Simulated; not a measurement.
One start relaxed at several levels (unnamed code in def2-TZVP; correlated levels with the program's default frozen cores; the program runs unrestricted): [hydrogen peroxide]+, multiplicity 2.

```xyz
4

O     -0.6031     0.0078     0.3087
O      0.5866     0.0396    -0.2940
H     -1.2280     0.0006    -0.4283
H      1.2444    -0.0480     0.4136
```
Charge +1, spin multiplicity 2.

CCSD(T) started from a stationary point reached with PBE0/def2-TZVP. Bonds are judged by distance (1.2 times the sum of covalent radii, 1.32 for bridging hydrogen, 1.5 where pieces are held stiffly; atoms across a flat four-ring of two O, N, S or halogen bridges, and doubly bridged s-block atoms, are not joined).

The multiplicity alone is fixed; the levels may sit in different spatial states.

```tsv
level	first stationary point	lowering from it (kcal/mol)	final structure	point group	O–O bonds (Å)	O–H bonds (Å)	lowest mode (cm⁻¹)	rough cost (core-s, shared machine)
PBE	minimum	0.0	same bonds	C2h	1.327	1.008	840	20
r2SCAN	minimum	0.0	same bonds	C2h	1.313	0.998	879	40
B3LYP (VWN5)	minimum	0.0	same bonds	C2h	1.309	0.999	866	30
PBE0	minimum	0.0	same bonds	C2h	1.291	0.995	882	20
CCSD(T)	minimum	0.0	same bonds	C2h	1.317	0.998	879	600 (from a pre-relaxed start)
```

No other multiplicity that converged ends lower.
PBE, r2SCAN, B3LYP (VWN5), PBE0: At the end point <S²> = 0.75.
CCSD(T): At the end point <S²> of the reference = 0.77.
